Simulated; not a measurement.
Atom: germanium atom, Ge, net charge 0, triplet state.

Wanted: electron affinity (to the quartet state of charge -1; a negative value means that the extra electron is unbound and the number depends on the basis; each state is the SCF solution reached for its spin), in eV. Valence correlation only, unless marked. Open shells are spin-unrestricted. No spin-orbit coupling. Frozen are the shells of the preceding noble gas and the d and f shells that filled before the atom's block. Non-relativistic. Anions need diffuse functions: aug- sets have them; def2-D sets add few. CBS marks a two-point X^-3 extrapolation of the correlation energy; Hartree-Fock from the larger set.

Measured: 1.23 eV (pymatgen's periodic table); it holds spin-orbit and relativistic effects, which these rows lack, and core correlation, which the frozen-core levels lack.

```json
[
 {"level": "HF/def2-QZVPPD", "program": "unnamed code", "electron affinity (eV)": "0.78", "error against measurement": "-0.45"},
 {"level": "SVWN5/def2-TZVPD", "program": "unnamed code", "electron affinity (eV)": "1.05", "error against measurement": "-0.18"},
 {"level": "MP2/def2-SVPD", "program": "unnamed code", "electron affinity (eV)": "0.85", "error against measurement": "-0.38"},
 {"level": "CCSD/CBS(aug-cc-pVTZ,aug-cc-pVQZ)", "program": "unnamed code", "electron affinity (eV)": "1.33", "error against measurement": "0.10"},
 {"level": "CCSD(T)/aug-cc-pVDZ", "program": "unnamed code", "electron affinity (eV)": "1.27", "error against measurement": "0.04"},
 {"level": "CCSD(T)/aug-cc-pVQZ", "program": "unnamed code", "electron affinity (eV)": "1.38", "error against measurement": "0.15"},
 {"level": "CCSD(T)/CBS(aug-cc-pVTZ,aug-cc-pVQZ)", "program": "unnamed code", "electron affinity (eV)": "1.39", "error against measurement": "0.16"}
]
```

The program is a code for electronic structure.
